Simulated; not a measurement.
PN, singlet in 6-31G: errors against full CI

Geometry: a point of a stretch scan, not a stationary point.

```json
{"atom": "N", "x (Å)": "0.0000", "y (Å)": "0.0000", "z (Å)": "0.0000"}
{"atom": "P", "x (Å)": "0.0000", "y (Å)": "0.0000", "z (Å)": "1.8120"}
```

Basis 6-31G. Only valence electrons are correlated (noble-gas cores frozen), which leaves 10 electrons in 16 orbitals. Prefix R: restricted or restricted open-shell reference; prefix U: unrestricted. Active spaces: valence = (10e, 8o) chosen from the atoms' valence shells; pair = (2e, 2o) about the gap.

Full CI is exact within this basis and frozen core; it isn't the basis-set limit. The frozen core follows each run's orbitals, which can shift R against U totals by a few meV.

Unrestricted rows (U) aren't spin-pure: their determinants' ⟨S²⟩ exceeds S(S+1) by up to 1.68, so they mix in states of higher spin.

- UHF ⟨S²⟩: 1.681
- T1 diagnostic (RCCSD): 0.0233
- largest doubles amplitude (RCCSD): 0.226

| level | E − E(full CI) (kJ/mol) | share of correlation (%) | wall time |
| --- | --- | --- | --- |
| RHF | 711.7 | 0.00 | – |
| UHF | 434.1 | 39.01 | – |
| RMP2 | -83.8 | 111.77 | – |
| UMP2 | 191.0 | 73.16 | – |
| RCCSD* | 52.1 | 92.68 | – |
| UCCSD* | 44.2 | 93.79 | – |
| RCCSD(T)* | 11.7 | 98.36 | 0.78 s |
| UCCSD(T)* | 23.2 | 96.74 | 1.8 s |
| BCCD(T)* | 10.3 | 98.55 | 0.78 s |
| RCCSDT* | 16.2 | 97.73 | – |
| UCCSDT* | 16.1 | 97.74 | – |
| CISDTQ | 15.8 | 97.78 | 1.8 s |
| RCCSDT(Q)* | -3.8 | 100.53 | 1.4 s |
| UCCSDT(Q)* | 6.9 | 99.03 | 5.5 s |
| RCCSDTQ* | 3.2 | 99.55 | 6.5 s |
| UCCSDTQ | 3.1 | 99.57 | 84 s |
| CASSCF (pair space) | 550.0 | 22.72 | – |
| NEVPT2 (pair space) | 32.4 | 95.45 | 0.42 s |
| MRCISD (pair space) | 89.1 | 87.47 | – |
| MRCISD+Q (pair space) | 20.6 | 97.11 | 0.54 s |
| CASSCF (valence space) | 161.8 | 77.26 | – |
| NEVPT2 (valence space) | 40.3 | 94.34 | 1.5 s |
| MRCISD (valence space) | 6.5 | 99.08 | – |
| MRCISD+Q (valence space) | 2.0 | 99.72 | 2.3 s |

An asterisk marks runs whose energy the program itself flagged as in doubt.

The correlation energy at full CI, counted from RHF, is -7.376 eV. That run took 30 s on 1 thread of Arm Neoverse V1, shared host over 4,777,056 determinants.

Run but not shown, since their state or frozen core can't be matched to the reference's or they repeat it: CISD.

Times hold each run's SCF and search for its determinant on a shared host, so for small cases they say little of a method's own cost; they ran on 1 thread of Arm Neoverse V1.

More than 5 meV below full CI, which no variational method can be: RMP2, RCCSDT(Q).

The full-CI state has the irrep A1 of C2v, in the program's axes (one component, if the state is degenerate).

Natural occupations of full CI about the gap: 1.984 1.971 1.928 1.792 1.792 0.208 0.208 0.072 0.013 0.007; effectively unpaired electrons, Σ n²(2−n)², 0.60.
